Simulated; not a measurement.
Job for the program: R-RI-MP2/aug-cc-pV(T+d)Z on CH5N (SMILES CN) with ghost functions, monomers drawn apart or pushed together. Files ending in .json are basis or fitting sets from the Basis Set Exchange.

Input:
```yaml
crystal:
  periodic: [false, false, false]
  atoms:
    - {symbol: C, position_ang: [-0.23789016, -0.82506165, 5.19201276]}
    - {symbol: N, position_ang: [0.67956027, -0.15581174, 4.24053732]}
    - {symbol: H, position_ang: [-1.08424334, -0.16682147, 5.37637489]}
    - {symbol: H, position_ang: [0.25324419, -1.06399233, 6.13605677]}
    - {symbol: H, position_ang: [-0.60754303, -1.73834183, 4.73064633]}
    - {symbol: H, position_ang: [1.04590917, 0.69992978, 4.64905869]}
    - {symbol: H, position_ang: [1.48442533, -0.74794242, 4.05351157]}
basis:
  gaussian:
    orbitals: aug-cc-pV_T+d_Z.json
    fitting: {mean_field: def2-universal-JKFIT, correlation: aug-cc-pVTZ-RIFIT.json}
    ghost_atoms:
      - {symbol: Al, position_ang: [-0.32761636, 0.59589039, 1.67060197]}
      - {symbol: H, position_ang: [-0.75494524, -0.86569892, 1.18550596]}
      - {symbol: H, position_ang: [0.92990965, 1.27227927, 0.95262748]}
      - {symbol: H, position_ang: [-1.49152111, 1.56324468, 2.18414292]}
magnetization: {spin_polarized: false}
correlation: {method: mp2, electrons: outside_noble_gas}
scf: {lower_state_search: off}
```

It printed:

```
WARN dft: RAYON_NUM_THREADS=1 ignored (pool sized by the plan → 1); use --threads N
Functional definition: HF
these checks for a lower state are left out or cut short: stability, starts, cluster_reference, orbital_swaps, neighbouring_geometries, increment
integrals: 0.37 GiB planned
424 factors; integrals over basis functions are off by at most 1.2e0 eV
mean field: 0.60 GiB planned
mean field evaluation 1: about -2589.5940 eV, gradient 3.3e1 eV
mean field evaluation 2: about -2591.4218 eV, gradient 1.7e1 eV
mean field evaluation 4: about -2592.0133 eV, gradient 6.2e-1 eV
mean field -2592.01495355 eV, -95.2547926122 hartree, gradient 6.1e-7 eV, S^2 0.000000; 0 other end points of the search recorded, 0 dependent functions left out
2 core orbitals not correlated
727 factors; their error is unknown
reference -2592.01495355 eV, -95.2547926122 hartree; 7, 7 occupied and 322, 322 virtual orbitals, 727 factors
second order -11.21439252 eV of doubles, -0.00000000 eV of singles
Total energy: -2603.22934607 eV, -95.6669139360 hartree
Checks for a lower state left out: stability, starts, cluster_reference, orbital_swaps, neighbouring_geometries, increment
```

The run converged.

Cost: very roughly 5 core-seconds.
